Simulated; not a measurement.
A geometry optimisation was started from the structure below. Hydrogen isocyanide (intended: SMILES [C-]#[NH+]), all coordinates scaled by 1.25.

```xyz
3

C      1.3669     0.1937     0.0228
N     -0.0678    -0.0010    -0.0001
H     -1.2991    -0.1927    -0.0226
```
Charge 0, spin multiplicity 1.

**Question.** Describe the outcome of relaxing it with frozen-core CCSD(T)/def2-TZVP, restricted.

**Answer.** After 7 energy evaluations the energy has fallen by 69.8 kcal/mol and the intended bonds are there. Against the start: Newly counted as bonds: N2–H3 (1.25 → 1.00 Å). The end point (C∞v): minimum.

Final geometry:
```xyz
3

C      1.1044     0.1597     0.0188
N     -0.0576    -0.0082    -0.0009
H     -1.0468    -0.1515    -0.0178
```

Another start of this set ends 15.5 kcal/mol lower at this level (C#N; C∞v). Bonds are judged by distance (1.2 times the sum of covalent radii, 1.32 for bridging hydrogen, 1.5 where pieces are held stiffly; atoms across a flat four-ring of two O, N, S or halogen bridges, and doubly bridged s-block atoms, are not joined).
